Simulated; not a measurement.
Input for the program: FCI/cc-pVDZ on HF, a point of a bond scan (R = 3.698 Å).

Input:
```yaml
crystal:
  periodic: [false, false, false]
  atoms:
    - {symbol: F, position_ang: [-0.00000000, -0.00000000, -0.09245145]}
    - {symbol: H, position_ang: [0.00000000, 0.00000000, 3.60560655]}
basis:
  gaussian:
    orbitals: cc-pVDZ
magnetization: {spin_polarized: false}
correlation: {method: fci, electrons: outside_noble_gas}
```

It printed:

```
WARN dft: RAYON_NUM_THREADS=1 ignored (pool sized by the plan → 1); use --threads N
Functional definition: HF
integrals: 0.00 GiB planned
240 factors; integrals over basis functions are off by at most 7.3e-8 eV
mean field: 0.04 GiB planned
mean field evaluation 1: about -2705.6550 eV, gradient 4.0e1 eV
mean field evaluation 2: about -2705.6550 eV, gradient 4.0e1 eV
mean field evaluation 4: about -2707.2243 eV, gradient 2.1e1 eV
mean field evaluation 8: about -2707.2243 eV, gradient 2.1e1 eV
mean field evaluation 16: about -2710.3889 eV, gradient 2.6e-6 eV
mean field -2710.38886402 eV, -99.6049535852 hartree, gradient 2.6e-6 eV, S^2 0.000000; 2 other end points of the search recorded, 0 dependent functions left out; unrestricted orbitals would lower it
mean field evaluation 32: about -2712.2076 eV, gradient 1.3e1 eV
unrestricted determinant -2717.72482155 eV, -99.8745450518 hartree, S^2 1.0018
1 core orbitals not correlated
reference -2710.38886402 eV, -99.6049535852 hartree; 4, 4 occupied and 14, 14 virtual orbitals, 240 factors
configuration interaction: 0.76 GiB planned
state -2721.87618904 eV, -100.0271049933 hartree
Total energy: -2721.87618904 eV, -100.0271049933 hartree
```

Self-consistency was reached.

Cost: around 7 core-seconds (rough).
